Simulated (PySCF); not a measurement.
Isomers of C3H5ClO2, one GFN2-xTB conformer each. Single-point energies are computed at B3LYP/def2-SVPD (PySCF, gas phase, no added dispersion term), electronic only.

| SMILES | GFN2-xTB relative energy (kJ/mol) |
| --- | --- |
| COCC(=O)Cl | 34.3 |
| O=COCCCl | 0.0 |

Conformers: `[CH3:1][O:2][CH2:3][C:4](=[O:5])[Cl:6]` with C1–O2–C3–C4 72°, O2–C3–C4–O5 -2°; `[O:1]=[CH:2][O:3][CH2:4][CH2:5][Cl:6]` with O1–C2–O3–C4 -1°, C2–O3–C4–C5 77°, O3–C4–C5–Cl6 172°.

Task: What does B3LYP/def2-SVPD give for the same structures?

Result: 
| SMILES | B3LYP/def2-SVPD E (Eh) | B3LYP/def2-SVPD (kJ/mol) | GFN2-xTB (kJ/mol) | point group |
| --- | --- | --- | --- | --- |
| O=COCCCl | -727.67486 | 0.0 | 0.0 | C1 |
| COCC(=O)Cl | -727.65744 | 45.7 | 34.3 | C1 |

Both levels put the same isomer lowest. As drawn, the lower has a C(=O)–O unit, which the higher lacks.

Task: Which frontier levels, dipoles and rotational constants go with these structures?

Result: 
```tsv
SMILES	HOMO (eV, B3LYP/def2-SVPD)	LUMO (eV)	dipole (D)	A, B, C (MHz)
O=COCCCl	-8.43	-0.69	2.11	8357, 1275, 1173
COCC(=O)Cl	-7.87	-1.61	2.37	7047, 1551, 1376
```

Of two timed runs behind this (TDDFT B3LYP/def2-SVPD; inputs of 11 atoms), the shorter took 24 s of wall time and the longer 76 s, on one thread (processor not recorded).
